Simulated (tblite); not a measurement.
trans-1,3-pentadiene, C5H8.
Cartesian coordinates in Å at the GFN2-xTB level; atoms count from 1:
```xyz
13
C5H8 angstrom
C     -2.5875    0.5494    0.2069
C     -1.5137   -0.1472   -0.1510
C     -0.1650    0.1941    0.2382
C      0.9105   -0.5049   -0.1207
C      2.3077   -0.1708    0.2714
H     -3.5805    0.2682   -0.0996
H     -2.5092    1.4311    0.8222
H     -1.6208   -1.0288   -0.7702
H     -0.0536    1.0747    0.8582
H      0.7964   -1.3853   -0.7411
H      2.3375    0.7221    0.8909
H      2.7541   -0.9981    0.8240
H      2.9197   -0.0039   -0.6154
```

Method: GFN2-xTB as coded in tblite; computed harmonic values from a numerical Hessian at the method's own geometry, unscaled. The method is semi-empirical: single wavenumbers can be off by several per cent or more. One conformer, not necessarily the lowest.

Harmonic wavenumbers (cm⁻¹): 114.7, 171.6, 196.9, 241.7, 446.3, 480.6, 617.2, 772.2, 880.2, 923.7, 981.0, 985.9, 1024.5, 1039.4, 1122.8, 1188.1, 1240.4, 1290.2, 1305.9, 1401.5, 1415.8, 1475.7, 1483.7, 1668.5, 1691.5, 2989.7, 3006.5, 3039.3, 3048.2, 3051.3, 3062.8, 3098.2, 3127.0.

A = 28811, B = 2194, C = 2065 MHz; mass 68.063 u (most abundant isotopes); point group Cs, symmetry number 1.

**Question.** Zero-point energy?

**Answer.** ½Σν̃ = 24292 cm⁻¹ = 290.59 kJ/mol.

**Question.** Give the ideal-gas entropy at 298.15 K and 1 bar in the rigid-rotor, harmonic-oscillator model (classical rotation).

**Answer.** Translation 161.49, rotation 105.91, vibration 52.84: S = 320.2 J/(mol K).

**Question.** And Cp and H(298.15 K) − H(0)?

**Answer.** Cp = 98.80 J/(mol K), of which vibrations give 65.54 (their classical limit is 33 R = 274.4); H(298.15 K) − H(0) = 19.05 kJ/mol without the zero-point energy, 9.13 from vibrations.

**Question.** What must be added to the electronic energy to get the Gibbs energy at 298.15 K and 1 bar?

**Answer.** ZPE + [H(298.15 K) − H(0)] − T·S = 290.59 + 19.05 − 95.48 = 214.16 kJ/mol.

**Question.** Which modes carry the vibrational entropy at 298.15 K?

**Answer.** 114.7 cm⁻¹: 13.34; 171.6 cm⁻¹: 10.12; 196.9 cm⁻¹: 9.05; 241.7 cm⁻¹: 7.49; 446.3 cm⁻¹: 3.38; 480.6 cm⁻¹: 2.96 J/(mol K); the other 27 give 6.51 together.

**Question.** How do the functions run with temperature in this model?

**Answer.** 
```json
{"T (K)": "100", "S (J/(mol K))": "242.1", "Cp (J/(mol K))": "53.9", "H − H(0) (kJ/mol)": "4.10", "G − H(0) (kJ/mol)": "-20.11", "ln q(vib)": "0.40"}
{"T (K)": "200", "S (J/(mol K))": "286.0", "Cp (J/(mol K))": "75.0", "H − H(0) (kJ/mol)": "10.55", "G − H(0) (kJ/mol)": "-46.65", "ln q(vib)": "1.49"}
{"T (K)": "300", "S (J/(mol K))": "320.9", "Cp (J/(mol K))": "99.3", "H − H(0) (kJ/mol)": "19.23", "G − H(0) (kJ/mol)": "-77.02", "ln q(vib)": "2.69"}
{"T (K)": "500", "S (J/(mol K))": "383.5", "Cp (J/(mol K))": "148.5", "H − H(0) (kJ/mol)": "44.17", "G − H(0) (kJ/mol)": "-147.57", "ln q(vib)": "5.27"}
{"T (K)": "800", "S (J/(mol K))": "465.3", "Cp (J/(mol K))": "199.5", "H − H(0) (kJ/mol)": "96.98", "G − H(0) (kJ/mol)": "-275.23", "ln q(vib)": "9.27"}
{"T (K)": "1000", "S (J/(mol K))": "512.4", "Cp (J/(mol K))": "222.6", "H − H(0) (kJ/mol)": "139.30", "G − H(0) (kJ/mol)": "-373.09", "ln q(vib)": "11.87"}
```

q(vib) and H(0) count from the zero-point level.

**Question.** Blend soft modes into free rotors: weight 1/[1 + (100 cm⁻¹/ν̃)⁴] for the oscillator and the rest for a rotor with moment μB/(μ + B), μ = h/(8π²ν), B = 10⁻⁴⁴ kg m². What vibrational entropy results?

**Answer.** 52.12 J/(mol K) in place of 52.84, which changes −T·S at 298.15 K by +0.21 kJ/mol.

Hindered rotation and anharmonicity are outside this model. Other conformers, if any are populated, would add a mixing term that is left out.
